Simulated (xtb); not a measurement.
# One shape, several levels: triplet CH4AlCl

Wanted: a comparison of 3 runs (GFN2-xTB, GFN0-xTB, GFN1-xTB) of triplet CH4AlCl. 

The calculation is run with xtb 6.7.1.

7 further runs of the same task are left out: 7 set aside as unsound or not needed.

## 1. The system as given

The species is CH4AlCl (7 atoms), meant as a triplet with charge 0. SMILES of the parent species: `[CH3][AlH][Cl]`. The shape is that of a PBE0-D4/def2-TZVP optimisation. That shape belongs to the parent species and isn't relaxed for this state.

Bond lengths: C1–Al2 1.938 Å, Al2–Cl3 2.105 Å, C1–H4 1.095 Å, C1–H5 1.091 Å, C1–H6 1.095 Å, Al2–H7 1.579 Å. Angles: C1–Al2–Cl3 119.4°, C1–Al2–H7 124.6°, Cl3–Al2–H7 116.1°, Al2–C1–H4 110.5°, Al2–C1–H5 112.6°, Al2–C1–H6 110.6°, H4–C1–H5 108.2°, H4–C1–H6 106.4°, H5–C1–H6 108.2°.

## 2. Energy and forces at GFN2-xTB (run 1)

input.inp reads:

```
$chrg 0
$spin 2
$end
```

coord reads:

```
$coord
     -1.345862945958      0.988326763179     -0.539516808581  c
      1.619684261417     -0.957524227348      0.373409882226  al
      1.314682464902     -3.794759030861      3.144315298765  cl
     -1.018184435948      3.005231455992     -0.212405216408  h
     -3.020538237602      0.426511186328      0.524776944809  h
     -1.761413720764      0.781968670370     -2.555854583556  h
      4.327283852781     -0.578256194135     -0.821274973762  h
$end
```

The run is started by

```
$ xtb coord --json --gfn2 -I input.inp --grad > coord.out
```

The program printed:

```text
* xtb version 6.7.1
[...]
          :  # basis functions                  28          :
[...]
          :  # electrons                        18          :
[...]
          :  Hamiltonian                  GFN2-xTB          :
[...]
          :  net charge                          0          :
          :  unpaired electrons                  2          :
[...]
   *** convergence criteria satisfied after 34 iterations ***
[...]
         ::                     SUMMARY                     ::
         :::::::::::::::::::::::::::::::::::::::::::::::::::::
         :: total energy              -9.677312215726 Eh    ::
         :: gradient norm              0.074657993022 Eh/a0 ::
         :: HOMO-LUMO gap              1.149034829912 eV    ::
         ::.................................................::
         :: SCC energy                -9.752156362145 Eh    ::
         :: -> isotropic ES            0.014856100342 Eh    ::
         :: -> anisotropic ES          0.000114116463 Eh    ::
         :: -> anisotropic XC          0.001929780862 Eh    ::
         :: -> dispersion             -0.002709766175 Eh    ::
         :: repulsion energy           0.074844146419 Eh    ::
         :: add. restraining           0.000000000000 Eh    ::
         :: total charge               0.000000000000 e     ::
         :::::::::::::::::::::::::::::::::::::::::::::::::::::
[...]
        10        1.0000           -0.2344917              -6.3808 (HOMO)
        11                         -0.1922654              -5.2318 (LUMO)
[...]
     #   Z          covCN         q      C6AA      α(0)
     1   6 c        3.614    -0.145    23.851     7.048
     2  13 al       2.484     0.214    99.722    20.563
     3  17 cl       0.768    -0.259   107.205    15.838
     4   1 h        0.924     0.074     2.041     2.234
     5   1 h        0.925     0.082     1.955     2.187
     6   1 h        0.924     0.074     2.041     2.234
     7   1 h        0.873    -0.041     3.889     3.088
[...]
molecular dipole:
                 x           y           z       tot (Debye)
 q only:       -0.430       0.975      -0.785
   full:       -0.552       1.047      -0.815       3.652
molecular quadrupole (traceless):
[...]
          | TOTAL ENERGY               -9.677312215726 Eh   |
          | GRADIENT NORM               0.074657993022 Eh/α |
          | HOMO-LUMO GAP               1.149034829912 eV   |
           -------------------------------------------------
[...]
```

Standard error:

```text
normal termination of xtb
```

Run time: 0.033 s. Hardware: 1 thread of Intel Xeon Platinum 8488C (Sapphire Rapids), shared host.

## 3. Energy and forces at GFN0-xTB (run 2)

.CHRG reads:

```
0
```

.UHF reads:

```
2
```

input.xyz reads:

```xyz
7

C     -0.71220000     0.52300000    -0.28550000
Al     0.85710000    -0.50670000     0.19760000
Cl     0.69570000    -2.00810000     1.66390000
H     -0.53880000     1.59030000    -0.11240000
H     -1.59840000     0.22570000     0.27770000
H     -0.93210000     0.41380000    -1.35250000
H      2.28990000    -0.30600000    -0.43460000
```

The run is started by

```
$ xtb input.xyz --gfn 0 --grad --parallel 1 | tee run.log
```

The program printed:

```text
* xtb version 6.7.1
[...]
          :  # basis functions                  32          :
[...]
          :  # electrons                        18          :
[...]
 Zeroth order Hamiltonian       ...        0 min,  0.000 sec ( 11.438%)
[...]
         ::                     SUMMARY                     ::
         :::::::::::::::::::::::::::::::::::::::::::::::::::::
         :: total energy              -9.812537180819 Eh    ::
         :: gradient norm              0.087236307476 Eh/a0 ::
         :: HOMO-LUMO gap              1.961325385245 eV    ::
         ::.................................................::
         :: H0 energy                 -9.832163720344 Eh    ::
         :: repulsion energy           0.076688562541 Eh    ::
         :: electrostat energy        -0.055829439136 Eh    ::
         :: -> Gsolv                   0.000000000000 Eh    ::
         ::    -> Gsasa                0.000000000000 Eh    ::
         ::    -> Gshift               0.000000000000 Eh    ::
         :: dispersion energy         -0.001232583879 Eh    ::
         :: short-range corr.          0.000000000000 Eh    ::
         :: add. restraining           0.000000000000 Eh    ::
         :: total charge              -0.000000000000 e     ::
         :::::::::::::::::::::::::::::::::::::::::::::::::::::
[...]
        10        1.0000           -0.2513401              -6.8393 (HOMO)
        11                         -0.1792627              -4.8780 (LUMO)
[...]
     #   Z          covCN         q      C6AA      α(0)
     1   6 C        3.614    -0.561    38.619     9.061
     2  13 Al       2.484     0.335   141.448    23.385
     3  17 Cl       0.768    -0.274   105.671    15.712
     4   1 H        0.924     0.167     1.281     1.770
     5   1 H        0.925     0.185     1.178     1.697
     6   1 H        0.924     0.167     1.280     1.769
     7   1 H        0.873    -0.020     3.437     2.903
[...]
          | TOTAL ENERGY               -9.812537180819 Eh   |
          | GRADIENT NORM               0.087236307476 Eh/α |
          | HOMO-LUMO GAP               1.961325385245 eV   |
           -------------------------------------------------
[...]
```

Standard error:

```text
normal termination of xtb
```

Wall time 0.03 s (1 thread of Intel Xeon Platinum 8488C (Sapphire Rapids), shared host).

## 4. Energy and forces at GFN1-xTB (run 3)

in.coord reads:

```
$coord angs
    -0.7122000     0.5230000    -0.2855000  C
     0.8571000    -0.5067000     0.1976000  Al
     0.6957000    -2.0081000     1.6639000  Cl
    -0.5388000     1.5903000    -0.1124000  H
    -1.5984000     0.2257000     0.2777000  H
    -0.9321000     0.4138000    -1.3525000  H
     2.2899000    -0.3060000    -0.4346000  H
$end
```

The run is started by

```
$ xtb --json --gfn 1 -u 2 --grad -- in.coord | tee run.log
```

The program printed:

```text
* xtb version 6.7.1
[...]
          :  # basis functions                  32          :
[...]
          :  # electrons                        18          :
[...]
          :  Hamiltonian                  GFN1-xTB          :
[...]
          :  net charge                          0          :
          :  unpaired electrons                  2          :
[...]
   *** convergence criteria satisfied after 10 iterations ***
[...]
         ::                     SUMMARY                     ::
         :::::::::::::::::::::::::::::::::::::::::::::::::::::
         :: total energy              -9.664632493184 Eh    ::
         :: gradient norm              0.128111090052 Eh/a0 ::
         :: HOMO-LUMO gap              2.376665349946 eV    ::
         ::.................................................::
         :: SCC energy                -9.732413158680 Eh    ::
         :: -> electrostatic           0.002382518427 Eh    ::
         :: repulsion energy           0.069527451975 Eh    ::
         :: dispersion energy         -0.001746786479 Eh    ::
         :: halogen bond corr.         0.000000000000 Eh    ::
         :: add. restraining           0.000000000000 Eh    ::
         :: total charge               0.000000000093 e     ::
         :::::::::::::::::::::::::::::::::::::::::::::::::::::
[...]
        10        1.0000           -0.2302472              -6.2653 (HOMO)
        11                         -0.1429063              -3.8887 (LUMO)
[...]
     #   Z sym  total        # sym  WBO       # sym  WBO       # sym  WBO
 ---------------------------------------------------------------------------
     1   6 C    3.592 --     5 H    0.943     6 H    0.936     4 H    0.936
                             2 Al   0.597     3 Cl   0.119
     2  13 Al   2.710 --     3 Cl   1.215     7 H    0.702     1 C    0.597
     3  17 Cl   1.464 --     2 Al   1.215     1 C    0.119     7 H    0.109
     4   1 H    1.028 --     1 C    0.936
     5   1 H    1.005 --     1 C    0.943
     6   1 H    1.028 --     1 C    0.936
     7   1 H    0.884 --     2 Al   0.702     3 Cl   0.109
 ---------------------------------------------------------------------------
[...]
          | TOTAL ENERGY               -9.664632493184 Eh   |
          | GRADIENT NORM               0.128111090052 Eh/α |
          | HOMO-LUMO GAP               2.376665349946 eV   |
           -------------------------------------------------
[...]
```

Standard error:

```text
normal termination of xtb
```

Wall time 0.03 s (1 thread of Intel Xeon Platinum 8488C (Sapphire Rapids), shared host).

## 5. All runs side by side

```
run     level  energy (Eh)  dipole moment (D)  HOMO energy (eV)  LUMO energy (eV)  wall time
  1  GFN2-xTB    -9.677312               3.65             -6.38             -5.23    0.033 s
  2  GFN0-xTB    -9.812537               6.48             -6.84             -4.88     0.03 s
  3  GFN1-xTB    -9.664632               4.42             -6.27             -3.89     0.03 s
```

## 6. Outcome

| quantity | value |
| --- | --- |
| run 3: total energy | -9.66463 Eh |
| run 3: dipole moment | 4.42 D |
| run 3: HOMO energy (partly filled) | -6.27 eV |
| run 3: LUMO energy | -3.89 eV |
| run 3: dispersion energy | -4.59 kJ/mol |
| run 3: largest force on an atom | 5.199 eV/Å |

In words: The dipole moment (its size) runs from 3.65 D (GFN2-xTB) to 6.48 D (GFN0-xTB). Force-field and semi-empirical energies have zeros of their own, so their totals don't compare. All runs together took 0.093 s, the longest 0.033 s.
